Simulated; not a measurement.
in.yaml

```yaml
crystal:
  periodic: [false, false, false]
  atoms:
    - {symbol: B, position_ang: [0.000000, -0.701083, 1.973570]}
    - {symbol: Ge, position_ang: [0.000000, 0.230190, 0.016910]}
    - {symbol: N, position_ang: [0.000000, -0.642108, -1.443243]}
    - {symbol: H, position_ang: [0.000000, -0.146599, -2.331019]}
basis:
  gaussian: {orbitals: cc-pVDZ}
total_charge: 1
magnetization: {spin_polarized: true, initial_magnetization: 3}
hamiltonian: {xc: {name: PBE}}
correlation: {method: ccsd, electrons: outside_noble_gas}
```

```sh
$ dft run in.yaml --threads 1 --pin off --events-out ev --progress --plain --max-ram 2393MiB
```

What does the program do with this input?

Refused. The input was made wrong on purpose (multiplicity of wrong parity), so the run isn't a sound calculation of what was asked.
```
Error: a molecule whose nuclei and cores have a total charge of 45 cannot have a net charge of 1 together with 3 unpaired electrons
```

Time and hardware: the CCSD/cc-pVDZ run behind this (4 atoms in its input) lasted 0.03 s of wall time on one thread of Intel Xeon 6975P-C. The host was shared with other jobs. The program was a development build.
